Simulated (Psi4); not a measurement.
# [C3H5]− (SMILES C=C[CH2-]) at SCS-MP2/cc-pVTZ

Aim: the energy change on altering one bond length of [C3H5]− at SCS-MP2/cc-pVTZ, from 2 runs. Input form: a QCSchema input.

Program for the calculation: Psi4 1.11.

1 further run of the same task is left out (set aside as unsound or not needed).

## Step 1: The structure to begin with

[C3H5]− has 8 atoms, charge -1, and is taken as a singlet. As SMILES, `C=C[CH2-]`. Geometry: relaxed at GFN2-xTB. This is one conformer, not always the lowest.

Bond lengths: C1–C2 1.373 Å, C2–C3 1.374 Å, C1–H4 1.084 Å, C1–H5 1.085 Å, C2–H6 1.100 Å, C3–H7 1.084 Å, C3–H8 1.085 Å. Angles: C1–C2–C3 129.8°, C1–C2–H6 115.1°, C3–C2–H6 115.1°, C2–C1–H4 122.0°, C2–C1–H5 121.9°, C2–C3–H7 122.0°, C2–C3–H8 121.9°, H4–C1–H5 116.1°, H7–C3–H8 116.1°.

## Step 2: A single-point energy at SCS-MP2/cc-pVTZ

input.json reads:

```json
{
 "schema_name": "qcschema_input",
 "schema_version": 1,
 "molecule": {
  "schema_name": "qcschema_molecule",
  "schema_version": 2,
  "symbols": ["C", "C", "C", "H", "H", "H", "H", "H"],
  "geometry": [-0.8369975, 1.83840116, -1.23977372, 0.44378328, 0.41592872, 0.51321182, 0.50153331, -2.15887982, 0.84056908, -2.03818301, 0.98575674, -2.66296426, -0.69630739, 3.88344388, -1.28726254, 1.60158069, 1.50161417, 1.85408589, -0.57222797, -3.42989071, -0.35347327, 1.59681858, -3.03637414, 2.335607],
  "molecular_charge": -1,
  "molecular_multiplicity": 1,
  "fix_symmetry": "c1"
 },
 "driver": "energy",
 "model": {
  "method": "scs-mp2",
  "basis": "cc-pVTZ"
 },
 "keywords": {
  "scf_type": "pk",
  "freeze_core": true,
  "mp2_type": "df"
 }
}
```

Launch:

```
$ psi4 --qcschema input.json -n 1 --memory 1600MB
```

stdout:

```text
[...]
  Running in c1 symmetry.
[...]
  Nuclear repulsion =   64.952743098338928
[...]
  Multiplicity = 1
[...]
  Nalpha       = 12
  Nbeta        = 12
[...]
    Number of basis functions: 160
[...]
   @RHF iter   1:  -116.24794647863941   -6.05591e-01   3.65054e-03 ADIIS/DIIS
[...]
   @RHF iter  10:  -116.45613069733565   -5.61897e-11   7.03534e-09 DIIS
[...]
    Orbital Energies [Eh]
    ---------------------
    Doubly Occupied:
       1A    -11.014541     2A    -10.946518     3A    -10.946452
       4A     -0.818141     5A     -0.662713     6A     -0.510865
       7A     -0.399837     8A     -0.350775     9A     -0.289788
      10A     -0.259226    11A     -0.191006    12A     -0.004928
[...]
  @RHF Final Energy:  -116.45613069733565
   => Energetics <=
    Nuclear Repulsion Energy =             64.9527430983389280
    One-Electron Energy =                -290.0281676957913533
    Two-Electron Energy =                 108.6192939001167588
    Total Energy =                       -116.4561306973356523
[...]
 Multipole Moments:
 ------------------------------------------------------------------------------------
     Multipole            Electronic (a.u.)      Nuclear  (a.u.)        Total (a.u.)
 ------------------------------------------------------------------------------------
 L = 1.  Multiply by 2.5417464519 to convert [e a0] to [Debye]
 Dipole X            :          0.3099696           -0.1257003            0.1842693
 Dipole Y            :          0.2898306           -0.1107663            0.1790643
 Dipole Z            :          0.3550205           -0.1323011            0.2227194
 Magnitude           :                                                    0.3400340
[...]
	SCS-MP2 Total Energy (a.u.)        :  -116.97976944715121
	SOS-MP2 Total Energy (a.u.)        :  -116.93947328364452
	SCSN-MP2 Total Energy (a.u.)       :  -116.66889444065097
[...]
	SOS-PI-MP2 Total Energy (a.u.)     :  -117.02003038136267
[...]
	MP2 Total Energy (a.u.)            :  -116.97980467644645
[...]
```

The result, in JSON:

```text
{
 "driver": "energy",
 "model": {
  "method": "scs-mp2",
  "basis": "cc-pVTZ"
 },
 "success": true,
 "return_result": -116.97976944715121,
 "properties": {
  "calcinfo_nbasis": 160,
  "calcinfo_nmo": 160,
  "calcinfo_nalpha": 12,
  "calcinfo_nbeta": 12,
  "calcinfo_natom": 8,
  "nuclear_repulsion_energy": 64.95274309833893,
  "return_energy": -116.97976944715121,
  "scf_one_electron_energy": -290.02816769579135,
  "scf_two_electron_energy": 108.61929390011676,
  "scf_dipole_moment": [0.18426930301599098, 0.17906428289986848, 0.22271936127254766],
  "scf_total_energy": -116.45613069733565,
  "scf_iterations": 10,
  "mp2_same_spin_correlation_energy": -0.12088849052007368,
  "mp2_opposite_spin_correlation_energy": -0.40278548859072494,
  "mp2_singles_energy": 0.0,
  "mp2_doubles_energy": -0.5236739791107986,
  "mp2_correlation_energy": -0.5236739791107965,
  "mp2_total_energy": -116.97980467644645
 }
}
```

It took 40 s on 1 thread of Intel Xeon Platinum 8488C (Sapphire Rapids), shared host; peak memory 1.4 GiB.

## Step 3: The distorted shape at the same level

c3h5.json reads:

```json
{
 "schema_name": "qcschema_input",
 "schema_version": 1,
 "molecule": {
  "schema_name": "qcschema_molecule",
  "schema_version": 2,
  "symbols": ["C", "C", "C", "H", "H", "H", "H", "H"],
  "geometry": [-0.8600994, 2.8683756, -1.37072229, 0.42068138, 1.44590316, 0.38226325, 0.50153331, -2.15887982, 0.84056908, -2.06128491, 2.01573117, -2.79391283, -0.71940929, 4.91341832, -1.41821111, 1.57847878, 2.53158861, 1.72313732, -0.57222797, -3.42989071, -0.35347327, 1.59681858, -3.03637414, 2.335607],
  "molecular_charge": -1,
  "molecular_multiplicity": 1,
  "fix_symmetry": "c1"
 },
 "driver": "energy",
 "model": {
  "method": "scs-mp2",
  "basis": "cc-pVTZ"
 },
 "keywords": {
  "scf_type": "pk",
  "freeze_core": true,
  "mp2_type": "df"
 }
}
```

Launch:

```
$ psi4 --qcschema c3h5.json -n 1 --memory 1600MB
```

stdout:

```text
[...]
  Running in c1 symmetry.
[...]
  Nuclear repulsion =   58.155774339295057
[...]
  Multiplicity = 1
[...]
  Nalpha       = 12
  Nbeta        = 12
[...]
    Number of basis functions: 160
[...]
   @RHF iter   1:  -116.19306347352985   -1.18683e+00   3.10098e-03 DIIS/ADIIS
[...]
   @RHF iter  13:  -116.35214520979024   -8.29914e-12   4.12576e-09 DIIS
[...]
    Orbital Energies [Eh]
    ---------------------
    Doubly Occupied:
       1A    -11.071709     2A    -11.016536     3A    -10.969555
       4A     -0.808081     5A     -0.612984     6A     -0.548694
       7A     -0.409850     8A     -0.350035     9A     -0.294768
      10A     -0.209191    11A     -0.174307    12A     -0.012459
[...]
  @RHF Final Energy:  -116.35214520979024
   => Energetics <=
    Nuclear Repulsion Energy =             58.1557743392950570
    One-Electron Energy =                -276.0595008962985730
    Two-Electron Energy =                 101.5515813472132862
    Total Energy =                       -116.3521452097902369
[...]
 Multipole Moments:
 ------------------------------------------------------------------------------------
     Multipole            Electronic (a.u.)      Nuclear  (a.u.)        Total (a.u.)
 ------------------------------------------------------------------------------------
 L = 1.  Multiply by 2.5417464519 to convert [e a0] to [Debye]
 Dipole X            :         -0.0096864           -0.1223492           -0.1320357
 Dipole Y            :          1.6494695           -0.2601722            1.3892973
 Dipole Z            :         -0.1769190           -0.1133060           -0.2902250
 Magnitude           :                                                    1.4254161
[...]
	SCS-MP2 Total Energy (a.u.)        :  -116.88329003916969
	SOS-MP2 Total Energy (a.u.)        :  -116.84362456192126
	SCSN-MP2 Total Energy (a.u.)       :  -116.56157892966202
[...]
	SOS-PI-MP2 Total Energy (a.u.)     :  -116.92553778727644
[...]
	MP2 Total Energy (a.u.)            :  -116.88070776831142
[...]
```

The result, in JSON:

```text
{
 "driver": "energy",
 "model": {
  "method": "scs-mp2",
  "basis": "cc-pVTZ"
 },
 "success": true,
 "return_result": -116.8832900391697,
 "properties": {
  "calcinfo_nbasis": 160,
  "calcinfo_nmo": 160,
  "calcinfo_nalpha": 12,
  "calcinfo_nbeta": 12,
  "calcinfo_natom": 8,
  "nuclear_repulsion_energy": 58.15577433929506,
  "return_energy": -116.8832900391697,
  "scf_one_electron_energy": -276.0595008962986,
  "scf_two_electron_energy": 101.55158134721329,
  "scf_dipole_moment": [-0.1320356632610089, 1.389297290949301, -0.290224977771422],
  "scf_total_energy": -116.35214520979024,
  "scf_iterations": 13,
  "mp2_same_spin_correlation_energy": -0.11899643174533468,
  "mp2_opposite_spin_correlation_energy": -0.40956612677585436,
  "mp2_singles_energy": 0.0,
  "mp2_doubles_energy": -0.528562558521189,
  "mp2_correlation_energy": -0.5285625585211875,
  "mp2_total_energy": -116.88070776831142
 }
}
```

Run time: 44 s. Hardware: 1 thread of Intel Xeon Platinum 8488C (Sapphire Rapids), shared host; peak memory 1.4 GiB.

## Step 4: Summary of results

Level: SCS-MP2/cc-pVTZ, 3 core orbitals frozen.

| quantity | value |
| --- | --- |
| first shape: total energy | -116.97977 Eh |
| first shape: HOMO energy (Hartree–Fock orbitals) | -0.13 eV |
| first shape: LUMO energy (Hartree–Fock orbitals) | 9.07 eV |
| first shape: HOMO–LUMO gap (to an unbound level, set by the basis) | 9.21 eV |
| first shape: correlation energy (3 core orbitals frozen) | -523.6 mEh |
| distorted shape: total energy | -116.88329 Eh |
| distorted shape: HOMO energy (Hartree–Fock orbitals) | -0.34 eV |
| distorted shape: LUMO energy (Hartree–Fock orbitals) | 8.61 eV |
| distorted shape: HOMO–LUMO gap (to an unbound level, set by the basis) | 8.95 eV |
| distorted shape: correlation energy (3 core orbitals frozen) | -531.1 mEh |
| energy change with the C2–C3 bond stretched from 1.374 to 1.923 Å | 2.625 eV |

**Reading.** With the C2–C3 bond stretched from 1.374 to 1.923 Å the energy rises by 2.63 eV (253 kJ/mol). The first shape isn't relaxed at this level, so the change isn't measured from a minimum.
